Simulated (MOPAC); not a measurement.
# MNDOD(6 orbitals) (COSMO thf, active occupied 3, ci CISDT, electric field (1, 0, 0.2) V/angstrom, root 3) run of C3H5F3 (1,1,1-trifluoropropane)

Aim: the energy difference between two shapes of C3H5F3 (1,1,1-trifluoropropane) at MNDOD(6 orbitals) (COSMO thf, active occupied 3, ci CISDT, electric field (1, 0, 0.2) V/angstrom, root 3), from 2 runs. 

The results are computed with MOPAC 23.2.5.

3 further runs of the same task are left out: 3 set aside as unsound or not needed.

## Step 1: Starting point

C3H5F3 has 11 atoms, charge 0, and is taken as a singlet. As SMILES, `CCC(F)(F)F`. The shape comes from a force field and isn't a relaxed structure.

Bond lengths: C1–C2 1.534 Å, C2–C3 1.521 Å, C3–F4 1.248 Å, C3–F5 1.363 Å, C3–F6 1.380 Å, C1–H7 1.095 Å, C1–H8 1.034 Å, C1–H9 1.150 Å, C2–H10 1.099 Å, C2–H11 1.079 Å. Some angles: C1–C2–C3 113.8°, C2–C3–F4 113.8°, C2–C3–F5 109.6°, C2–C3–F6 110.3°, F4–C3–F5 109.0°, F4–C3–F6 107.5°, F5–C3–F6 106.4°, C1–C2–H10 106.0°, C1–C2–H11 109.2°, C3–C2–H10 110.1°.

## Step 2: The excited states at MNDOD(6 orbitals) (COSMO thf, active occupied 3, ci CISDT, electric field (1, 0, 0.2) V/angstrom, root 3)

Contents of c3h5f3.mop:

```
c.i.=(6,3) 1scf meci field=(1.0,0,0.2) n**2=1.974 cisdt ++
singlet root=3 eps=7.43 mndod aux(precision=6) t=10m threads=1
C3H5F3, MNDOD

C     -0.184200    -1.094100     0.748800
C      0.277600    -0.301400    -0.480800
C     -0.022100     1.187900    -0.399600
F     -1.238000     1.451500    -0.301200
F      0.481000     1.816800    -1.498800
F      0.613300     1.744800     0.692000
H      0.276200    -0.689100     1.656300
H      0.016400    -2.101700     0.632300
H     -1.310600    -0.908300     0.889600
H      1.361400    -0.464900    -0.557800
H     -0.205500    -0.698500    -1.360200
```

The run is started by

```sh
mopac c3h5f3.mop
```

c3h5f3.out:

```text
MOPAC v23.2.5
MNDOD CALCULATION RESULTS

 *  MNDOD      - The MNDOD Hamiltonian to be used
 *  CISDT      - C.I. USES 1, 2 AND 3 ELECTRON EXCITATIONS
 *  SINGLET    - SPIN STATE DEFINED AS A SINGLET
 *  FIELD      - AN EXTERNAL ELECTRIC FIELD IS TO BE USED
 *  C.I.=(N,M) - 3 DOUBLY FILLED LEVELS USED IN A C.I. INVOLVING 6 M.O.'S
 *  ROOT       - IN A C.I. CALCULATION, ROOT "3" TO BE OPTIMIZED.
 *  EPS=7.43   - USE COSMO IMPLICIT SOLVATION MODEL
 *  N**2=1.974 - USED IN COSMO-CI
 *  1SCF       - DO 1 SCF AND THEN STOP
 *  THREADS=1  - MULTI-THREADING NOT USED
 *  AUX        - OUTPUT AUXILIARY INFORMATION
 *  MECI       - M.E.C.I. WORKING TO BE PRINTED
c.i.=(6,3) 1scf meci field=(1.0,0,0.2) n**2=1.974 cisdt singlet root=3 eps=7.43 mndod aux(precision=6) t=10m threads=1
 C3H5F3, MNDOD

   ATOM   CHEMICAL          X               Y               Z
  NUMBER   SYMBOL      (ANGSTROMS)     (ANGSTROMS)     (ANGSTROMS)

     1       C         -0.18420000  *  -1.09410000  *   0.74880000  *
     2       C          0.27760000  *  -0.30140000  *  -0.48080000  *
     3       C         -0.02210000  *   1.18790000  *  -0.39960000  *
[... 7 lines of this table left out ...]
    11       H         -0.20550000  *  -0.69850000  *  -1.36020000  *

          CARTESIAN COORDINATES

    NO.       ATOM           X           Y           Z

     1         C         -0.1842     -1.0941      0.7488
     2         C          0.2776     -0.3014     -0.4808
     3         C         -0.0221      1.1879     -0.3996
[... 7 lines of this table left out ...]
    11         H         -0.2055     -0.6985     -1.3602

           Empirical Formula: C3 H5 F3  =    11 atoms

      MOLECULAR POINT GROUP   :   C1

 SINGLET STATE CALCULATION

      RHF CALCULATION, NO. OF DOUBLY OCCUPIED LEVELS = 19

          THE ELECTRIC FIELD IS   1.00000   0.00000   0.20000 VOLTS/ANGSTROM

 -------------------------------------------------------------------------------
 c.i.=(6,3) 1scf meci field=(1.0,0,0.2) n**2=1.974 cisdt singlet root=3 eps=7.43 mndod aux(precision=6) t=10m threads=1
 C3H5F3, MNDOD

     1SCF WAS SPECIFIED, SO BFGS WAS NOT USED
     SCF FIELD WAS ACHIEVED

                              MNDOD CALCULATION

          FINAL HEAT OF FORMATION =         45.34170 KCAL/MOL =     189.70965 KJ/MOL
          VAN DER WAALS AREA      =        114.97 SQUARE ANGSTROMS

          DIELECTRIC ENERGY       =         -0.14379 EV
          COSMO AREA              =        114.97 SQUARE ANGSTROMS
          COSMO VOLUME            =        102.90 CUBIC ANGSTROMS

          IONIZATION POTENTIAL    =         12.998306 EV          STATE:   3 SINGLET A
          HOMO LUMO ENERGIES (EV) =        -12.998  2.221
          NO. OF FILLED LEVELS    =         19
          MOLECULAR WEIGHT        =         98.0677         POINT GROUP:  C1

          MOLECULAR DIMENSIONS (Angstroms)

            Atom       Atom       Distance
            H     8    F     5     4.48465
            H    11    F     6     3.05007
            F     4    H    10     2.93462

          SCF CALCULATIONS        =          2

          WALL-CLOCK TIME         =      0.059 SECONDS
          COMPUTATION TIME        =      0.056 SECONDS

   ATOM   CHEMICAL          X               Y               Z
  NUMBER   SYMBOL      (ANGSTROMS)     (ANGSTROMS)     (ANGSTROMS)

     1       C         -0.18420000  *  -1.09410000  *   0.74880000  *
     2       C          0.27760000  *  -0.30140000  *  -0.48080000  *
     3       C         -0.02210000  *   1.18790000  *  -0.39960000  *
[... 7 lines of this table left out ...]
    11       H         -0.20550000  *  -0.69850000  *  -1.36020000  *

                             CARTESIAN COORDINATES

   1    C       -0.184200000    -1.094100000     0.748800000
   2    C        0.277600000    -0.301400000    -0.480800000
   3    C       -0.022100000     1.187900000    -0.399600000
[... 7 lines of this table left out ...]
  11    H       -0.205500000    -0.698500000    -1.360200000

           Empirical Formula: C3 H5 F3  =    11 atoms

      MOLECULAR POINT GROUP   :   C1

                  EIGENVALUES
 -52.98001 -45.10765 -44.14677 -36.46702 -27.13528 -22.73818 -20.40418 -19.99541
 -19.23124 -16.78381 -16.67425 -16.32676 -16.17031 -15.85498 -15.75569 -15.16851
 -13.86386 -13.47249 -12.99831   2.22127   2.61313   2.92701   3.23059   3.72252
   3.95585   4.39574   4.91817   5.00102   5.70283

              NET ATOMIC CHARGES AND DIPOLE CONTRIBUTIONS

  ATOM NO.   TYPE          CHARGE      No. of ELECS.   s-Pop       p-Pop
    1          C           0.347132        3.6529     1.21674     2.43613
    2          C          -0.300346        4.3003     1.26280     3.03754
    3          C           0.268462        3.7315     1.30491     2.42663
[... 7 lines of this table left out ...]
   11          H           0.096145        0.9039     0.90385
 DIPOLE           X         Y         Z       TOTAL
 POINT-CHG.    -3.221    -7.436     2.684     8.536
 HYBRID         0.067     0.148     0.012     0.163
 SUM           -3.154    -7.288     2.696     8.386

          ATOMIC ORBITAL ELECTRON POPULATIONS

     Atom    s        px        py        pz
    1  C   1.21674   0.74149   0.91611   0.77853
    2  C   1.26280   0.88525   1.28663   0.86566
    3  C   1.30491   0.73072   1.02289   0.67302
    4  F   1.85705   1.42620   1.92438   1.92709
    5  F   1.89792   1.89692   1.85471   1.61634
    6  F   1.90162   1.86512   1.90581   1.64885
    7  H   1.03958
    8  H   0.99856
    9  H   0.69938
   10  H   0.95185
   11  H   0.90385

          MULTI-ELECTRON CONFIGURATION INTERACTION CALCULATION

          COMPONENT OF SPIN  =  0.0

           NO OF CONFIGURATIONS CONSIDERED = 282

[... 622 lines left out ...]
            207        0   1   1   0   0   1
         18.9687       1   0   1   1   0   0

            208        0   1   1   0   0   1
         19.2925       1   0   1   0   1   0

            209        0   1   1   0   0   1
         20.8712       1   0   1   0   0   1

            210        0   1   1   0   0   1
         30.4485       1   0   0   1   1   0

            211        0   1   1   0   0   1
         32.1832       1   0   0   1   0   1

            212        0   1   1   0   0   1
         31.5862       1   0   0   0   1   1

            213        0   1   1   0   0   1
         20.5490       0   1   1   1   0   0

            214        0   1   1   0   0   1
         20.4889       0   1   1   0   1   0

            215        0   1   1   0   0   1
         22.4999       0   1   1   0   0   1

            216        0   1   1   0   0   1
         32.5609       0   1   0   1   1   0

            217        0   1   1   0   0   1
         34.7279       0   1   0   1   0   1

            218        0   1   1   0   0   1
         33.7470       0   1   0   0   1   1

            219        0   1   1   0   0   1
         29.8481       0   0   1   1   1   0

            220        0   1   1   0   0   1
         31.5843       0   0   1   1   0   1

            221        0   1   1   0   0   1
         31.3079       0   0   1   0   1   1

            222        0   1   0   1   1   0
         19.5781       1   1   1   0   0   0

            223        0   1   0   1   1   0
         35.8904       1   1   0   1   0   0

            224        0   1   0   1   1   0
         34.5395       1   1   0   0   1   0

            225        0   1   0   1   1   0
         34.4885       1   1   0   0   0   1

            226        0   1   0   1   1   0
         31.3669       1   0   1   1   0   0

            227        0   1   0   1   1   0
         30.7205       1   0   1   0   1   0

            228        0   1   0   1   1   0
         30.2386       1   0   1   0   0   1

            229        0   1   0   1   1   0
         33.6408       0   1   1   1   0   0

            230        0   1   0   1   1   0
         32.6105       0   1   1   0   1   0

            231        0   1   0   1   1   0
         32.5609       0   1   1   0   0   1

            232        0   1   0   1   0   1
         20.4411       1   1   1   0   0   0

            233        0   1   0   1   0   1
         37.0458       1   1   0   1   0   0

            234        0   1   0   1   0   1
         34.5116       1   1   0   0   1   0

            235        0   1   0   1   0   1
         36.8136       1   1   0   0   0   1

            236        0   1   0   1   0   1
         31.9085       1   0   1   1   0   0

            237        0   1   0   1   0   1
         30.0789       1   0   1   0   1   0

            238        0   1   0   1   0   1
         31.9500       1   0   1   0   0   1

            239        0   1   0   1   0   1
         34.6380       0   1   1   1   0   0

            240        0   1   0   1   0   1
         32.4245       0   1   1   0   1   0

            241        0   1   0   1   0   1
         34.7279       0   1   1   0   0   1

            242        0   1   0   0   1   1
         20.1475       1   1   1   0   0   0

            243        0   1   0   0   1   1
         34.5987       1   1   0   1   0   0

            244        0   1   0   0   1   1
         34.2991       1   1   0   0   1   0

            245        0   1   0   0   1   1
         35.4178       1   1   0   0   0   1

            246        0   1   0   0   1   1
         30.4518       1   0   1   1   0   0

            247        0   1   0   0   1   1
         30.8566       1   0   1   0   1   0

            248        0   1   0   0   1   1
         31.5445       1   0   1   0   0   1

            249        0   1   0   0   1   1
         32.6060       0   1   1   1   0   0

            250        0   1   0   0   1   1
         32.6269       0   1   1   0   1   0

            251        0   1   0   0   1   1
         33.7470       0   1   1   0   0   1

            252        0   0   1   1   1   0
         18.1902       1   1   1   0   0   0

            253        0   0   1   1   1   0
         31.1638       1   1   0   1   0   0

            254        0   0   1   1   1   0
         30.8033       1   1   0   0   1   0

            255        0   0   1   1   1   0
         30.1385       1   1   0   0   0   1

            256        0   0   1   1   1   0
         29.3686       1   0   1   1   0   0

            257        0   0   1   1   1   0
         29.7126       1   0   1   0   1   0

            258        0   0   1   1   1   0
         28.6169       1   0   1   0   0   1

            259        0   0   1   1   1   0
         30.5514       0   1   1   1   0   0

            260        0   0   1   1   1   0
         30.5115       0   1   1   0   1   0

            261        0   0   1   1   1   0
         29.8481       0   1   1   0   0   1

            262        0   0   1   1   0   1
         18.6223       1   1   1   0   0   0

            263        0   0   1   1   0   1
         31.8883       1   1   0   1   0   0

            264        0   0   1   1   0   1
         30.3445       1   1   0   0   1   0

            265        0   0   1   1   0   1
         32.0328       1   1   0   0   0   1

            266        0   0   1   1   0   1
         29.4794       1   0   1   1   0   0

            267        0   0   1   1   0   1
         28.6401       1   0   1   0   1   0

            268        0   0   1   1   0   1
         29.8975       1   0   1   0   0   1

            269        0   0   1   1   0   1
         31.1178       0   1   1   1   0   0

            270        0   0   1   1   0   1
         29.8946       0   1   1   0   1   0

            271        0   0   1   1   0   1
         31.5843       0   1   1   0   0   1

            272        0   0   1   0   1   1
         19.0332       1   1   1   0   0   0

            273        0   0   1   0   1   1
         30.1458       1   1   0   1   0   0

            274        0   0   1   0   1   1
         30.8364       1   1   0   0   1   0

            275        0   0   1   0   1   1
         31.3414       1   1   0   0   0   1

            276        0   0   1   0   1   1
         28.7272       1   0   1   1   0   0

            277        0   0   1   0   1   1
         30.1224       1   0   1   0   1   0

            278        0   0   1   0   1   1
         30.1965       1   0   1   0   0   1

            279        0   0   1   0   1   1
         29.7902       0   1   1   1   0   0

            280        0   0   1   0   1   1
         30.8015       0   1   1   0   1   0

            281        0   0   1   0   1   1
         31.3079       0   1   1   0   0   1

            282        0   0   0   1   1   1
         29.8629       1   1   1   0   0   0

  STATE       ENERGY (EV)        Q.N.  SPIN   SYMMETRY              POLARIZATION
         ABSOLUTE     RELATIVE                                X           Y           Z

    1    -0.043157    0.000000     1   SINGLET     A         0.0045      0.0008      0.0000
    2     7.751731    7.794888     1   TRIPLET     A
    3     8.197512    8.240669     2   TRIPLET     A
[... 277 lines of this table left out ...]
  282    38.241357   38.284514   120   SINGLET     A
           The "+" symbol indicates the root used.

 *                    *
 * JOB ENDED NORMALLY *
 *                    *

 TOTAL JOB TIME:             0.36 SECONDS

 == MOPAC DONE ==
```

Run time: 0.37 s. Hardware: 1 thread of Arm Neoverse N1, shared host.

The roots found:

```
excited state  energy (eV)    label
            1        7.795  triplet
            2        8.241  triplet
            3        8.442  triplet
            4        8.586  singlet
            5        8.545  singlet
            6        8.577  triplet
            7        8.778  singlet
            8        8.889  triplet
            9        9.041  singlet
           10        9.253  triplet
           11        9.365  triplet
           12        9.564  singlet
           13        9.618  triplet
           14        9.843  singlet
           15        9.825  triplet
           16       10.061  singlet
           17       10.261  singlet
           18       16.523  quintet
           19       17.072  triplet
           20       17.074  quintet
```

[end of part 1 of 2]
